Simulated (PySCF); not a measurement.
# CH2F (SMILES [CH2]F): NEVPT2(13,10)/STO-6G, part 2 of 2

PySCF 2.14.0. Earlier steps stand in the parts before.

## 3. The distorted shape at the same level

File run.py:

```python
import numpy
from pyscf import gto, scf, mp, mcscf, mrpt

mol = gto.Mole()
mol.atom = '''
C     -0.058648     0.467922    -0.256143
F      0.921452     1.219522     0.239557
H     -0.975448     0.997822    -0.477543
H      0.027000    -1.108700     0.119000
'''
mol.charge = 0
mol.spin = 1
mol.verbose = 4
mol.basis = 'sto-6g'
mol.max_memory = 1860
mol.build()

mf = mol.ROHF()
mf.conv_tol = 1e-10
mf.kernel()
if not mf.converged:
    mf = mf.newton().run(mf.mo_coeff, mf.mo_occ)

pt = mp.MP2(scf.addons.convert_to_uhf(mf)).run()
noons, natorbs = mcscf.addons.make_natural_orbitals(pt)
print('natural occupations', numpy.round(noons[:40], 4))
cas = mcscf.CASSCF(mf, 10, 13)
cas.fix_spin_(ss=0.75)
cas.natorb = True
cas.kernel(natorbs)
e_pt2 = mrpt.NEVPT(cas).kernel()
energy = cas.e_tot + e_pt2
print(f'total energy: {energy:.8f} hartree')
```

The run is started by

```console
OMP_NUM_THREADS=1 python run.py
```

What it wrote:

```text
PySCF version 2.14.0

[INPUT] num. atoms = 4
[INPUT] num. electrons = 17
[INPUT] charge = 0
[INPUT] spin (= nelec alpha-beta = 2S) = 1
[INPUT] symmetry False subgroup None
[INPUT] Mole.unit = angstrom
[INPUT] Symbol           X                Y                Z      unit          X                Y                Z       unit  Magmom
[INPUT]  1 C     -0.058648000000   0.467922000000  -0.256143000000 AA   -0.110828657753   0.884244427659  -0.484040118724 Bohr   0.0
[INPUT]  2 F      0.921452000000   1.219522000000   0.239557000000 AA    1.741291916933   2.304562582882   0.452697121222 Bohr   0.0
[INPUT]  3 H     -0.975448000000   0.997822000000  -0.477543000000 AA   -1.843329568755   1.885610301066  -0.902425482703 Bohr   0.0
[INPUT]  4 H      0.027000000000  -1.108700000000   0.119000000000 AA    0.051022605363  -2.095139354305   0.224877408823 Bohr   0.0

nuclear repulsion = 30.8243365537921
number of shells = 8
number of NR pGTOs = 72
number of NR cGTOs = 12
basis = sto-6g
ecp = {}

******** <class 'pyscf.scf.rohf.ROHF'> ********
method = ROHF
initial guess = minao
damping factor = 0
level_shift factor = 0
DIIS = <class 'pyscf.scf.diis.CDIIS'>
diis_start_cycle = 1
diis_space = 8
diis_damp = 0
SCF conv_tol = 1e-10
SCF conv_tol_grad = None
SCF max_cycles = 50
direct_scf = True
direct_scf_tol = 1e-13
num. doubly occ = 8  num. singly occ = 1
Set gradient conv threshold to 1e-05
init E= -137.516072174912
  HOMO = 0.0258622990560184  LUMO = 0.175311625718123  gap/eV = 4.06672
cycle= 1 E= -137.662524237335  delta_E= -0.146  |g|= 0.315  |ddm|= 1.65
  HOMO = -0.0424695139531758  LUMO = 0.274968797371033  gap/eV = 8.63794
cycle= 2 E= -137.707755048136  delta_E= -0.0452  |g|= 0.111  |ddm|= 0.492
  HOMO = 0.00345090919195945  LUMO = 0.306736995787172  gap/eV = 8.25283
cycle= 3 E= -137.715082482376  delta_E= -0.00733  |g|= 0.0372  |ddm|= 0.146
  HOMO = -0.00846735322046799  LUMO = 0.304056877448869  gap/eV = 8.50422
cycle= 4 E= -137.716096888679  delta_E= -0.00101  |g|= 0.0101  |ddm|= 0.0655
  HOMO = -0.00812905841422307  LUMO = 0.304241004392821  gap/eV = 8.50002
cycle= 5 E= -137.716171433041  delta_E= -7.45e-05  |g|= 0.00127  |ddm|= 0.0186
  HOMO = -0.00852154916891712  LUMO = 0.304299523711141  gap/eV = 8.51229
cycle= 6 E= -137.716172791211  delta_E= -1.36e-06  |g|= 0.000163  |ddm|= 0.0027
  HOMO = -0.00858915778372715  LUMO = 0.304287755644523  gap/eV = 8.51381
cycle= 7 E= -137.716172806736  delta_E= -1.55e-08  |g|= 3.23e-05  |ddm|= 0.000286
  HOMO = -0.00858093102762969  LUMO = 0.304286357874742  gap/eV = 8.51355
cycle= 8 E= -137.71617280755  delta_E= -8.14e-10  |g|= 9.01e-06  |ddm|= 6.43e-05
  HOMO = -0.00857973658635203  LUMO = 0.304286437337582  gap/eV = 8.51352
cycle= 9 E= -137.716172807648  delta_E= -9.85e-11  |g|= 2.34e-06  |ddm|= 2.6e-05
  HOMO = -0.00857986813388845  LUMO = 0.304286451109569  gap/eV = 8.51353
Extra cycle  E= -137.716172807653  delta_E= -4.49e-12  |g|= 1.18e-06  |ddm|= 3.97e-06
converged SCF energy = -137.716172807653

******** <class 'pyscf.mp.ump2.UMP2'> ********
nocc = (np.int64(9), np.int64(8)), nmo = (12, 12)
E(UMP2) = -137.79185490745  E_corr = -0.0756820997970439
E(SCS-UMP2) = -137.799447113744  E_corr = -0.0832743060911685
E_corr(same-spin) = -0.00870486192148186
E_corr(oppo-spin) = -0.0669772378755621
natural occupations [2.     2.     1.9994 1.9966 1.9945 1.9904 1.9827 1.9622 1.0041 0.041
 0.0186 0.0106]

******** <class 'pyscf.mcscf.mc1step.CASSCF'> ********
CAS (7e+6e, 10o), ncore = 2, nvir = 0
max_cycle_macro = 50
max_cycle_micro = 4
conv_tol = 1e-07
conv_tol_grad = None
orbital rotation max_stepsize = 0.02
orbital rotation threshold for CI restart = 0.01
augmented hessian ah_max_cycle = 30
augmented hessian ah_conv_tol = 1e-12
augmented hessian ah_linear dependence = 1e-14
augmented hessian ah_level shift = 1e-08
augmented hessian ah_start_tol = 2.5
augmented hessian ah_start_cycle = 3
augmented hessian ah_grad_trust_region = 3
kf_trust_region = 3
kf_interval = 4
ci_response_space = 4
ci_grad_trust_region = 3
with_dep4 0
natorb = True
canonicalization = True
sorting_mo_energy = False
ao2mo_level = 2
internal_rotation = False
******** <class 'pyscf.fci.addons.SpinPenaltyFCISolver'> ********
max. cycles = 50
conv_tol = 1e-08
davidson only = True
linear dependence = 1e-12
level shift = 0.001
max iter space = 12
nroots = 1
pspace_size = 400
spin = None
CASCI E = -137.834514527902  S^2 = 0.7500000
Set conv_tol_grad to 0.000316228
macro iter   1 (  8 JK    2 micro), CASSCF E = -137.834525574387  dE = -1.10464847e-05  S^2 = 0.7500000
               |grad[o]|=0.0098  |grad[c]|=0.000729  |ddm|=0.000409  |maxRot[o]|=0.016
macro iter   2 (  4 JK    1 micro), CASSCF E = -137.834527581318  dE = -2.00693128e-06  S^2 = 0.7500000
               |grad[o]|=0.000228  |grad[c]|=0.000462  |ddm|=2.63e-05  |maxRot[o]|=0.00945
macro iter   3 (  1 JK    1 micro), CASSCF E = -137.834527581585  dE = -2.66851430e-10  S^2 = 0.7500000
               |grad[o]|=2.55e-05  |grad[c]|=3.32e-05  |ddm|=    0  |maxRot[o]|=    0
1-step CASSCF converged in   3 macro ( 13 JK   4 micro) steps
CASSCF canonicalization
Natural occ [1.99934889 1.99396389 1.98822648 1.97874058 1.96570182 1.8748369
 1.0081385  0.13245769 0.03632458 0.02226068]
Natural orbital (expansion on meta-Lowdin AOs) in CAS space
               #1        #2        #3        #4        #5
0 C 1s          -0.00088   0.00007   0.00051   0.00857   0.00144
0 C 2s          -0.12399   0.02560   0.09327   0.63205  -0.17210
0 C 2px         -0.11644   0.09781   0.12183  -0.28771  -0.51344
0 C 2py         -0.08977  -0.21894   0.03500   0.20947  -0.10368
0 C 2pz         -0.06222   0.01590  -0.31181  -0.02221  -0.22276
1 F 1s          -0.02865   0.00008   0.00007   0.00043  -0.00014
1 F 2s          -0.96579  -0.03587   0.00148  -0.04725  -0.01962
1 F 2px         -0.12913   0.55406   0.33631  -0.18736   0.57559
1 F 2py         -0.05638  -0.77743   0.05080  -0.21798   0.41467
1 F 2pz         -0.06749   0.16962  -0.87179  -0.00768   0.24643
2 H 1s          -0.03221  -0.01261   0.04660   0.62273   0.28525
3 H 1s          -0.01105  -0.00104   0.01139   0.02435  -0.02556
               #6        #7        #8        #9        #10
0 C 1s           0.00380   0.00051  -0.00140  -0.00220  -0.00247
0 C 2s           0.34842   0.20177   0.39968   0.36551   0.30113
0 C 2px          0.03543   0.33777   0.01372   0.41487  -0.57268
0 C 2py         -0.56632  -0.09430  -0.49744   0.50410   0.23868
0 C 2pz          0.09692  -0.84034   0.23254   0.23492  -0.15396
1 F 1s           0.00024   0.00016   0.00041   0.00258  -0.00037
1 F 2s          -0.02056  -0.00900  -0.02349  -0.24328   0.04872
1 F 2px          0.01364  -0.12119   0.04539   0.42404   0.00820
1 F 2py          0.18985   0.04280   0.18608   0.28771  -0.12288
1 F 2pz          0.00490   0.31674  -0.04567   0.20702  -0.02383
2 H 1s          -0.10196  -0.06145  -0.12001  -0.13033  -0.69416
3 H 1s           0.70721  -0.09714  -0.69629   0.05792   0.02690
<CAS-nat-orb|mo-hf>  3      3       -0.94742409
<CAS-nat-orb|mo-hf>  4      5       -0.64537886
<CAS-nat-orb|mo-hf>  4      7        0.53684478
<CAS-nat-orb|mo-hf>  5      6       -0.81924599
<CAS-nat-orb|mo-hf>  5      7        0.56151202
<CAS-nat-orb|mo-hf>  6      4        0.92139303
<CAS-nat-orb|mo-hf>  7      5        0.71076607
<CAS-nat-orb|mo-hf>  7      7        0.53964795
<CAS-nat-orb|mo-hf>  8      8        0.88731661
<CAS-nat-orb|mo-hf>  9      9       -0.99840881
<CAS-nat-orb|mo-hf>  10     10      -0.99635338
<CAS-nat-orb|mo-hf>  11     11       0.99852650
<CAS-nat-orb|mo-hf>  12     12      -0.99522265
CASSCF energy = -137.834527581585
CASCI E = -137.834527581585  E(CI) = -47.9842917813589  S^2 = 0.7500000

******** <class 'pyscf.mrpt.nevpt2.NEVPT'> ********
NEVPT2 (7e+6e, 10o), ncore = 2, nvir = 0
root = 0
Natural occ [1.99934889 1.99396389 1.98822648 1.97874058 1.96570182 1.8748369
 1.0081385  0.13245769 0.03632458 0.02226068]
Natural orbital (expansion on meta-Lowdin AOs) in CAS space
               #1        #2        #3        #4        #5
0 C 1s          -0.00088   0.00007   0.00051   0.00857   0.00144
0 C 2s          -0.12399   0.02560   0.09327   0.63205  -0.17210
0 C 2px         -0.11644   0.09781   0.12183  -0.28771  -0.51344
0 C 2py         -0.08977  -0.21894   0.03500   0.20947  -0.10368
0 C 2pz         -0.06222   0.01590  -0.31181  -0.02221  -0.22276
1 F 1s          -0.02865   0.00008   0.00007   0.00043  -0.00014
1 F 2s          -0.96579  -0.03587   0.00148  -0.04725  -0.01962
1 F 2px         -0.12913   0.55406   0.33631  -0.18736   0.57559
1 F 2py         -0.05638  -0.77743   0.05080  -0.21798   0.41467
1 F 2pz         -0.06749   0.16962  -0.87179  -0.00768   0.24643
2 H 1s          -0.03221  -0.01261   0.04660   0.62273   0.28525
3 H 1s          -0.01105  -0.00104   0.01139   0.02435  -0.02556
               #6        #7        #8        #9        #10
0 C 1s           0.00380   0.00051  -0.00140  -0.00220  -0.00247
0 C 2s           0.34842   0.20177   0.39968   0.36551   0.30113
0 C 2px          0.03543   0.33777   0.01372   0.41487  -0.57268
0 C 2py         -0.56632  -0.09430  -0.49744   0.50410   0.23868
0 C 2pz          0.09692  -0.84034   0.23254   0.23492  -0.15396
1 F 1s           0.00024   0.00016   0.00041   0.00258  -0.00037
1 F 2s          -0.02056  -0.00900  -0.02349  -0.24328   0.04872
1 F 2px          0.01364  -0.12119   0.04539   0.42404   0.00820
1 F 2py          0.18985   0.04280   0.18608   0.28771  -0.12288
1 F 2pz          0.00490   0.31674  -0.04567   0.20702  -0.02383
2 H 1s          -0.10196  -0.06145  -0.12001  -0.13033  -0.69416
3 H 1s           0.70721  -0.09714  -0.69629   0.05792   0.02690
<CAS-nat-orb|mo-hf>  3      3       -0.94742409
<CAS-nat-orb|mo-hf>  4      5       -0.64537886
<CAS-nat-orb|mo-hf>  4      7        0.53684478
<CAS-nat-orb|mo-hf>  5      6       -0.81924599
<CAS-nat-orb|mo-hf>  5      7        0.56151202
<CAS-nat-orb|mo-hf>  6      4        0.92139303
<CAS-nat-orb|mo-hf>  7      5        0.71076607
<CAS-nat-orb|mo-hf>  7      7        0.53964795
<CAS-nat-orb|mo-hf>  8      8        0.88731661
<CAS-nat-orb|mo-hf>  9      9       -0.99840881
<CAS-nat-orb|mo-hf>  10     10      -0.99635338
<CAS-nat-orb|mo-hf>  11     11       0.99852650
<CAS-nat-orb|mo-hf>  12     12      -0.99522265
Sr    (-1)',   E = -0.00000000000000
Si    (+1)',   E = -0.00015030602689
Sijrs (0)  ,   E = 0.00000000000000
Sijr  (+1) ,   E = -0.00000000000000
Srsi  (-1) ,   E = -0.00000000000000
Srs   (-2) ,   E = 0.00000000000000
Sij   (+2) ,   E = -0.00009760023960
Sir   (0)' ,   E = -0.00000000000000
Nevpt2 Energy = -0.000247906266494
total energy: -137.83477549 hartree
```

Run time: 15 s. Hardware: 1 thread of AMD EPYC 7B13 (Zen 3), shared host; peak memory 0.16 GiB.

## 4. Results

The summary covers parts 1 to 2.

Level: NEVPT2(13,10)/STO-6G.

```
                                                         quantity          value
                                        first shape: total energy  -137.91658 Eh
                first shape: dipole moment (Hartree–Fock density)         0.98 D
                                    distorted shape: total energy  -137.83478 Eh
            distorted shape: dipole moment (Hartree–Fock density)         0.88 D
energy change with the C1–H4 bond stretched from 1.082 to 1.623 Å       2.226 eV
```

**Reading.** With the C1–H4 bond stretched from 1.082 to 1.623 Å the energy rises by 2.23 eV (51 kcal/mol). The first shape isn't relaxed at this level, so the change isn't measured from a minimum. The minimal basis adds a large error of its own.
